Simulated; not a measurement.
# hcp Y: vacancy formation energy by level of theory

No measured value is used here.

```tsv
level (code)	value (eV)
LDA	1.93
PBE	[?]
PBEsol	1.96
r²SCAN	2.09
```

What belongs in the gaps?


- PBE, value (eV): 1.89

Sites in the supercell: LDA 36, PBE 36, PBEsol 36, r²SCAN 36. Each level is taken at its own relaxed cell. The program's density-functional and Hartree–Fock values are scalar-relativistic unless marked +SOC, with PAW data made under PBE.
